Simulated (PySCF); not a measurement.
One formula, C5H10O, several structures.

PySCF, CAM-B3LYP/def2-SVPD, density fitting, gas phase; each molecule at its own GFN2-xTB geometry, one conformer. Singlet excitations by full TDDFT with frozen cores and triplets by Tamm–Dancoff TDDFT. 

Torsions of the conformers computed, which needn't be the lowest (atom-mapped SMILES):
- `[CH3:1]/[CH:2]=[CH:3]/[CH2:4][O:5][CH3:6]`: C2–C3–C4–O5 1°, C3–C4–O5–C6 180°
- `[CH3:1][CH2:2][CH2:3][CH2:4][CH:5]=[O:6]`: C1–C2–C3–C4 180°, C2–C3–C4–C5 180°, C3–C4–C5–O6 0°
- `[CH2:1]=[CH:2][CH2:3][O:4][CH2:5][CH3:6]`: C1–C2–C3–O4 -141°, C2–C3–O4–C5 -178°, C3–O4–C5–C6 -179°
- `[OH:1][CH2:2][CH:3]1[CH2:4][CH2:5][CH2:6]1`: O1–C2–C3–C4 75°, H–O1–C2–C3 -55°
- `[CH2:1]=[CH:2][C:3]([CH3:4])([CH3:5])[OH:6]`: C1–C2–C3–C4 111°, H–O6–C3–C2 -61°
- `[CH3:1][CH2:2][O:3][CH:4]1[CH2:5][CH2:6]1`: C1–C2–O3–C4 -70°, C2–O3–C4–C5 166°
- `[CH2:1]=[CH:2][C@H:3]([CH3:4])[O:5][CH3:6]`: C1–C2–C3–C4 -114°, C2–C3–O5–C6 -68°
- `[CH3:1][C:2](=[O:3])[CH:4]([CH3:5])[CH3:6]`: C1–C2–C4–C5 149°
- `[CH2:1]=[CH:2][O:3][CH:4]([CH3:5])[CH3:6]`: C1–C2–O3–C4 0°, C2–O3–C4–C5 -158°

Reference: `C/C=C/COC`, with HOMO energy -8.24 eV, LUMO energy 1.44 eV, lowest singlet excitation 6.82 eV, lowest triplet excitation 4.48 eV, mean polarisability 68.4 au and dipole moment 1.10 D.

Changes against it:

```tsv
molecule	Δ electronic energy (kcal/mol)	Δ HOMO energy (eV)	Δ LUMO energy (eV)	Δ lowest singlet excitation (eV)	Δ lowest triplet excitation (eV)	Δ mean polarisability (au)	Δ dipole moment (D)
C=CC(C)(C)O	-11.6	-0.70	-0.27	+0.30	+0.09	-2.0	+0.42
CCOC1CC1	+4.2	-0.19	+0.06	+0.22	+2.43	-5.0	+0.24
C=C[C@H](C)OC	-0.1	-0.69	-0.25	-0.05	+0.04	-1.4	+0.11
C1CCOCC1	-23.1	-0.39	-0.02	+0.38	+2.57	-6.7	+0.49
CC(=O)C(C)C	-27.7	-0.39	-0.65	-2.33	-0.53	-5.0	+1.91
C=COC(C)C	-7.0	+0.22	-0.06	-0.26	-0.02	-2.1	0.00
```

Rows whose labels were lost:

| row | Δ electronic energy (kcal/mol) | Δ HOMO energy (eV) | Δ LUMO energy (eV) | Δ lowest singlet excitation (eV) | Δ lowest triplet excitation (eV) | Δ mean polarisability (au) | Δ dipole moment (D) |
| --- | --- | --- | --- | --- | --- | --- | --- |
| P | -20.8 | -0.68 | -0.88 | -2.44 | -0.69 | -4.1 | +1.75 |
| Q | +0.1 | -0.50 | -0.12 | +0.22 | -0.01 | +0.1 | +0.16 |
| R | -5.0 | -0.97 | -0.16 | +0.19 | +2.22 | -6.2 | +0.80 |

Problem. Which row belongs to which of `CCCCC=O`, `C=CCOCC` and `OCC1CCC1`?

Solution. P = `CCCCC=O`, Q = `C=CCOCC` and R = `OCC1CCC1`. P and Q are told apart most clearly by the lowest singlet excitation (-2.44 against +0.22 eV); P and R are told apart most clearly by the lowest triplet excitation (-0.69 against +2.22 eV); Q and R are told apart most clearly by the lowest triplet excitation (-0.01 against +2.22 eV); Q comes close to the labelled row of `C=C[C@H](C)OC` in every column.

Problem. Fit a straight line for the change of the dipole moment against that of the lowest singlet excitation over the labelled rows, and test it on P, Q and R.

Solution. Over the 6 labelled rows the slope is -0.601 D/eV, the intercept +0.35 D, r = -0.88 and the standard error 0.37 D. P: predicted +1.82, computed +1.75 D; Q: predicted +0.22, computed +0.16 D; R: predicted +0.24, computed +0.80 D. The mean miss is 0.23 D, against 0.62 D for guessing the labelled rows' mean: the line carries over to these rows.

Time and hardware: 10 timed runs behind this (TDDFT CAM-B3LYP/def2-SVPD; inputs of 16 atoms) needed 26 to 60 s of wall time each (median 37 s), on one thread of Arm Neoverse N1 or Arm Neoverse V2 (where recorded). Some hosts were shared, so the times are rough.
